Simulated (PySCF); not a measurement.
Gas-phase reaction: Al2H6 + 3 C4H6 (cyclic) → 2 Al(CH3)3 + 6 CH

Computed with PySCF and rigid-rotor harmonic-oscillator thermochemistry at 1 bar. † marks an energy on the PBE0/def2-TZVP geometry and frequencies; other levels use their own. 6-31G* has spherical d functions here. Open shells (unrestricted): CH (multiplicity 2); the rest are closed-shell singlets. Spin-orbit splitting is ignored; it lowers the true energy and changes the entropy of CH. B3LYP is the form with VWN-RPA correlation. Al2H6: computed as isolated molecules; such fragments, hydroxides, amides, oligomers or adducts are transient or little studied in the gas. Warning, spin contamination: CH (PBE/def2-TZVP†, PBE0/def2-QZVP†, PBE0/def2-SVP†).

PBE/def2-TZVP† gives ΔH°(298 K) = 3026 kJ.

Question: What do PBE0/def2-SVP†, PBE0/def2-QZVP†, B3LYP/6-31G* give?

Answer: PBE0/def2-SVP†: 3068 kJ; PBE0/def2-QZVP†: 2951 kJ; B3LYP/6-31G*: 2876 kJ. For scale, ΔH°(298 K) is 3026 kJ at this level, 2863 kJ at ωB97M-V/def2-TZVP†, and runs from 2764 to 3518 kJ over the 13 levels computed.
